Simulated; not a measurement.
We consider hcp Be, described by LDA (plane waves, PAW).

Run with plane-wave cutoff 520 eV, 30×30×18 k mesh (along the axes of the cell as run), Fermi–Dirac smearing of a width set by the program, scalar-relativistic PAW data made under PBE.

Computed at the level's own relaxed cell.

Hill averages of the elastic tensor: K = 131.5 GPa, G = 171.4 GPa. Volume 7.549 Å³/atom, mean atomic mass 9.012 u.

Q: Work out the density, the sound velocities of a polycrystal and the elastic Debye temperature, and Pugh's ratio at this level.

A: ρ = 1.66054 × 9.012/7.549 = 1.982 g/cm³. v_l = √[(K + 4G/3)/ρ] = 13.478 km/s and v_t = √(G/ρ) = 9.299 km/s. The mean follows from 3/v_m³ = 1/v_l³ + 2/v_t³: v_m = 10.119 km/s. Θ_D = (ħ/k_B) v_m (6π²/V)^(1/3) = 76.38 K Å s/km × 10.119 × 1.9870 Å⁻¹ = 1536 K, counting all atoms of the cell. K/G = 0.77, to be set beside Pugh's rough bound of 1.75 between brittle and ductile metals.

The program is a first-principles code.
